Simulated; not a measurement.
We consider wurtzite BeO, described by PBE0 form with 10 % exact exchange (plane waves, PAW).

Run with plane-wave cutoff 460 eV, 12×12×6 k mesh (along the axes of the cell as run), Fermi–Dirac smearing 0.01 eV, scalar-relativistic PAW data made under PBE.

The cell is the one relaxed with PBEsol. Conventional cell: a = 2.6928 Å, b = 2.6928 Å, c = 4.3728 Å, α = 90.00°, β = 90.00°, γ = 120.00°.

```
CELL_PARAMETERS angstrom
      2.69280     0.00000     0.00000
     -1.34640     2.33204     0.00000
      0.00000     0.00000     4.37277
ATOMIC_POSITIONS crystal
  Be 0.33333 0.66667 0.99989
  Be 0.66667 0.33333 0.49989
  O  0.33333 0.66667 0.37761
  O  0.66667 0.33333 0.87761
```

### Question
List the 10 lowest band energies at Γ above −25 eV (eV, relative to the valence band maximum), grouping those that round alike.

### Answer
At Γ: -19.40, -17.53, -6.48, -1.05 (×2), -0.04 (×2), 0.00, 8.72, 12.80.

Note: cell and atoms aren't relaxed at this level (pressure 2.0 GPa).
